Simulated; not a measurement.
Molecule: AlH, net charge 0, triplet state. This is an excited triplet: at this geometry the singlet lies 1.87 eV lower at CCSD(T)/CBS(aug-cc-pV(T+d)Z,aug-cc-pV(Q+d)Z). 
Structure (B3LYP-D3(BJ)/def2-TZVP minimum search):
SMILES: [AlH]
```xyz
2

Al     0.0000     0.0000    -0.1147
H      0.0000     0.0000     1.4914
```
Charge 0, spin multiplicity 3.

Parts of the frozen-core correlation energy in cc-pV(D+d)Z (hartree). Frozen orbitals: 5; correlated occupied orbitals by spin: 3 and 1; virtual: 20 and 22. UHF or UKS for open shells. No spin-orbit coupling. Non-relativistic.

```csv
term,value
reference (HF),-242.41228
MP2 opposite-spin,…
MP2 same-spin,-0.00504
CCSD correlation,…
(T),…
CCSDT minus CCSD(T),-0.00050
CCSDT(Q) minus CCSD(T),-0.00051
T1 diagnostic,0.026
largest doubles amplitude,0.060
<S^2> of the reference,2.007
```

### Question
Some entries are withheld; supply them.

### Answer

- MP2 opposite-spin, value: -0.02966
- CCSD correlation, value: -0.04921
- (T), value: -0.00102
